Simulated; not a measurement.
**doublet CHNS+ at 6 levels**

Wanted: a comparison of 6 runs (U-r2SCAN/STO-3G, UB3LYP/STO-3G, UCAM-B3LYP/STO-3G, UHSE06/STO-3G, UCCSD/STO-3G, UCCSD(T)/STO-3G) of doublet CHNS+. 

Program for the calculation: unnamed code.

62 further runs of the same task are left out: 2 that didn't finish, 60 set aside as unsound or not needed.

### Step 1. The structure to begin with

CHNS+: 4 atoms, total charge +1, spin state doublet. SMILES of the parent species: `N=C=S`. The coordinates come from a PBE0-D4/def2-TZVP relaxation. That shape belongs to the parent species and isn't relaxed for this state.

Bond lengths: N1–C2 1.197 Å, C2–S3 1.563 Å, N1–H4 1.004 Å. Angles: N1–C2–S3 174.4°, C2–N1–H4 132.5°.

### Step 2. The energy at U-r2SCAN/STO-3G (run 1)

job.yaml

```yaml
crystal:
  periodic: [false, false, false]
  atoms:
    - {symbol: N, position_ang: [-0.250070, 0.634650, -0.475270]}
    - {symbol: C, position_ang: [0.306250, -0.206190, 0.170680]}
    - {symbol: S, position_ang: [1.162880, -1.237190, 0.975330]}
    - {symbol: H, position_ang: [-1.219070, 0.808720, -0.670740]}
basis:
  gaussian: {orbitals: STO-3G}
total_charge: 1
magnetization: {spin_polarized: true, initial_magnetization: 1}
hamiltonian: {xc: {name: r2SCAN}}
accuracy: high
```

Run with:

```bash
$ dft run job.yaml --threads 1 --pin off --max-ram 3480MiB --events-out events.jsonl --progress --plain --runs-dir runs
```

The program printed:

```text
Warning: RAYON_NUM_THREADS=1 ignored (pool sized by the plan → 1); use --threads N
Functional definition: r2SCAN
  name "r2SCAN"
  parameter k0 = 0.174
  parameter k1 = 0.065
  parameter a1 = 4.9479
  exchange = r2scan_x(k0 = k0, k1 = k1, a1 = a1)
  correlation = r2scan_c
347 factors; integrals over basis functions are off by at most 2.3e-8 eV
mean field evaluation 1: about -13209.6665 eV, gradient 3.0e1 eV
mean field evaluation 2: about -13169.7531 eV, gradient 7.2e1 eV
mean field evaluation 4: about -13214.9945 eV, gradient 1.1e1 eV
mean field evaluation 8: about -13215.8339 eV, gradient 4.6e-2 eV
mean field evaluation 16: about -13215.7693 eV, gradient 8.4e-6 eV
mean field evaluation 32: about -13215.3474 eV, gradient 6.8e-6 eV
mean field -13215.76929008 eV, -485.6705634404 hartree, gradient 5.7e-8 eV, S^2 0.774354; 4 other end points of the search recorded, 0 dependent functions left out
reference -13215.76929062 eV, -485.6705634602 hartree; 15, 14 occupied and 5, 6 virtual orbitals, 347 factors
Total energy: -13215.76929062 eV, -485.6705634602 hartree
```

Wall time 8.1 s (1 thread of Arm Neoverse V1, shared host); peak memory 0.21 GiB.

### Step 3. The energy at UB3LYP/STO-3G (run 2)

in.yaml

```yaml
crystal:
  periodic: [false, false, false]
  atoms:
    - {symbol: "N", position_ang: [-0.250070, 0.634650, -0.475270]}
    - {symbol: C, position_ang: [0.306250, -0.206190, 0.170680]}
    - {symbol: S, position_ang: [1.162880, -1.237190, 0.975330]}
    - {symbol: H, position_ang: [-1.219070, 0.808720, -0.670740]}
basis:
  gaussian: {orbitals: STO-3G}
total_charge: 1
magnetization: {spin_polarized: true, initial_magnetization: 1}
hamiltonian: {xc: {name: B3LYP}}
accuracy: high
```

Run with:

```bash
$ dft run in.yaml --threads 1 --pin off --max-ram 3480MiB --events-out events.jsonl --progress --plain --runs-dir runs
```

The program printed:

```text
Warning: RAYON_NUM_THREADS=1 ignored (pool sized by the plan → 1); use --threads N
Functional definition: B3LYP
  name "B3LYP"
  parameter a0 = 0.2
  parameter ax = 0.72
  parameter ac = 0.81
  exchange = (1 - a0 - ax)*slater_x + ax*b88_x + a0*exact_x
  correlation = (1 - ac)*vwn_rpa_c + ac*lyp_c
347 factors; integrals over basis functions are off by at most 2.3e-8 eV
mean field evaluation 1: about -13211.9943 eV, gradient 2.7e1 eV
mean field evaluation 2: about -13184.0787 eV, gradient 6.6e1 eV
mean field evaluation 4: about -13216.6910 eV, gradient 6.2e0 eV
mean field evaluation 8: about -13216.8932 eV, gradient 8.6e-2 eV
mean field evaluation 16: about -13216.8934 eV, gradient 5.9e-6 eV
mean field -13216.89337207 eV, -485.7118726913 hartree, gradient 1.3e-8 eV, S^2 0.771187; 1 other end points of the search recorded, 0 dependent functions left out
reference -13216.89339480 eV, -485.7118735269 hartree; 15, 14 occupied and 5, 6 virtual orbitals, 347 factors
Total energy: -13216.89339480 eV, -485.7118735269 hartree
```

It took 2.2 s on 1 thread of Arm Neoverse V1, shared host; peak memory 0.12 GiB.

### Step 4. A single-point energy at UCAM-B3LYP/STO-3G (run 3)

in.yaml

```yaml
basis:
  gaussian:
    orbitals: STO-3G
crystal:
  periodic: [false, false, false]
  atoms:
    - {symbol: N, position_ang: [-0.250070, 0.634650, -0.475270]}
    - {symbol: C, position_ang: [0.306250, -0.206190, 0.170680]}
    - {symbol: S, position_ang: [1.162880, -1.237190, 0.975330]}
    - {symbol: H, position_ang: [-1.219070, 0.808720, -0.670740]}
total_charge: 1
magnetization:
  spin_polarized: true
  initial_magnetization: 1
hamiltonian:
  xc: {name: CAM-B3LYP}
accuracy: high
```

Run with:

```bash
$ dft run in.yaml --threads 1 --pin off --max-ram 3480MiB --events-out events.jsonl --progress --plain --runs-dir runs
```

The program printed:

```text
Warning: RAYON_NUM_THREADS=1 ignored (pool sized by the plan → 1); use --threads N
Functional definition: CAM-B3LYP
  name "CAM-B3LYP"
  parameter alpha = 0.19
  parameter beta = 0.46
  parameter omega = 0.33/bohr
[... 1 set-up line as earlier in the session ...]
  exchange = (1 - alpha - beta)*b88_x + beta*b88_x_sr(omega) + alpha*exact_x + beta*exact_x_lr(omega)
  correlation = (1 - ac)*vwn5_c + ac*lyp_c
347 factors; integrals over basis functions are off by at most 2.3e-8 eV
143 factors; integrals over basis functions are off by at most 1.1e-9 eV
mean field evaluation 1: about -13212.0085 eV, gradient 2.1e1 eV
mean field evaluation 2: about -13204.5822 eV, gradient 4.3e1 eV
mean field evaluation 4: about -13215.0593 eV, gradient 2.0e0 eV
mean field evaluation 8: about -13215.0502 eV, gradient 6.9e-2 eV
mean field evaluation 16: about -13215.0504 eV, gradient 4.6e-5 eV
mean field -13215.05035647 eV, -485.6441431172 hartree, gradient 2.3e-8 eV, S^2 0.780806; 1 other end points of the search recorded, 0 dependent functions left out
reference -13215.05036750 eV, -485.6441435228 hartree; 15, 14 occupied and 5, 6 virtual orbitals, 347 factors
Total energy: -13215.05036750 eV, -485.6441435228 hartree
```

Wall time 2.4 s (1 thread of Arm Neoverse V1, shared host); peak memory 0.12 GiB.

Runs 4 to 5 aren't shown in full; the table further down has their settings and results.

### Step 5. A single-point energy at UCCSD(T)/STO-3G (run 6)

Edit in.yaml of step 4 so:

```diff
@@ -1,4 +1,3 @@
 basis:
-  gaussian:
-    orbitals: STO-3G
+  gaussian: {orbitals: STO-3G}
 crystal:
@@ -11,7 +10,5 @@
 total_charge: 1
-magnetization:
-  spin_polarized: true
-  initial_magnetization: 1
-hamiltonian:
-  xc: {name: CAM-B3LYP}
+magnetization: {spin_polarized: true, initial_magnetization: 1}
+correlation: {method: ccsd_t, frozen_orbitals: {C: 1, H: 0, "N": 1, S: 5}}
 accuracy: high
+scf: {omitted_lower_state_checks: [cluster_reference, increment]}
```

Run with:

```bash
$ dft run in.yaml --threads 1 --pin off --max-ram 3480MiB --events-out events.jsonl --progress --plain --runs-dir runs
```

The program printed, cut to the lines that bear on the results:

```text
Warning: RAYON_NUM_THREADS=1 ignored (pool sized by the plan → 1); use --threads N
Functional definition: HF
  name "HF"
[...]
347 factors; integrals over basis functions are off by at most 2.3e-8 eV
[...]
mean field -13187.26393287 eV, -484.6230108846 hartree, gradient 2.9e-8 eV, S^2 0.970541; 6 other end points of the search recorded, 0 dependent functions left out
7 core orbitals not correlated: weight in the atoms' cores, before any rotation towards them, 1.000 or more for the frozen orbitals, at most 0.000 for the correlated occupied ones
reference -13187.26393287 eV, -484.6230108846 hartree; 8, 7 occupied and 5, 6 virtual orbitals, 347 factors
second order -3.80068727 eV of doubles, -0.00000000 eV of singles
cycle   1  -4.04881935 eV  change   -2.5e-1 eV  update   1.1e-1
[...]
cycle  26  -4.76972093 eV  change  -6.5e-10 eV  update  9.4e-10
perturbative correction -0.15768763 eV, -0.0057949136 hartree
Total energy: -13192.19134144 eV, -484.8040898093 hartree
Checks for a lower state left out: cluster_reference, increment
```

Wall time 0.6 s (1 thread of Arm Neoverse V1, shared host).

### Step 6. Overview of the runs

```csv
run,level,frozen core orbitals,energy (Eh),⟨S²⟩,wall time
1,U-r2SCAN/STO-3G,–,-485.670563,0.774,8.1 s
2,UB3LYP/STO-3G,–,-485.711874,0.771,2.2 s
3,UCAM-B3LYP/STO-3G,–,-485.644144,0.781,2.4 s
4,UHSE06/STO-3G,–,-485.482466,0.777,2.7 s
5,UCCSD/STO-3G,7,-484.798295,0.971,0.58 s
6,UCCSD(T)/STO-3G,7,-484.804090,0.971,0.6 s
```

### Step 7. What came out

| quantity | value |
| --- | --- |
| run 6: total energy | -484.80409 Eh |
| run 6: correlation energy (7 core orbitals frozen) | -181.1 mEh |
| run 6: (T) correction | -5.79 mEh |
| run 6: ⟨S²⟩ of the reference determinant | 0.971 |
| run 6: T1 diagnostic | 0.043 |

Totals of different functionals can't be ranked against each other. In runs 1, 2, 3, 4, 5, 6 the basis is minimal, so the values are rough. Spin contamination of the reference: run 5 ⟨S²⟩ = 0.97, run 6 ⟨S²⟩ = 0.97. All runs together took 16 s, the longest 8.1 s.
